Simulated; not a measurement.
A calculation on Si (I4₁/amd, No. 141, 2 atoms in the cell; start mp-92; another form than the element's usual one) returned lattice constant a 4.759 Å, lattice parameter c 2.608 Å, equilibrium volume per atom 14.77 Å³/atom.

Q: Which level of theory produced these numbers?
A. PBE
B. PBE-D3(BJ)
C. r²SCAN-D4
D. r²SCAN+rVV10

A: B, PBE-D3(BJ)

The others give: r²SCAN-D4 4.775 Å, 2.643 Å, 15.07 Å³/atom; PBE 4.810 Å, 2.657 Å, 15.37 Å³/atom; r²SCAN+rVV10 4.772 Å, 2.673 Å, 15.22 Å³/atom.

Unless a cell is named, each level is at its own relaxed cell (PBE 15.37, PBE-D3(BJ) 14.77, r²SCAN-D4 15.07, r²SCAN+rVV10 15.22 Å³/atom).

Caveats: the relaxation could not lower the start's symmetry, so the cell can be a saddle point above a distorted one (r²SCAN-D4, PBE, r²SCAN+rVV10, PBE-D3(BJ)). The program's density-functional and Hartree–Fock values are scalar-relativistic unless marked +SOC, with PAW data made under PBE.

A start named mp-… is a Materials Project structure, which need not be a measured phase.
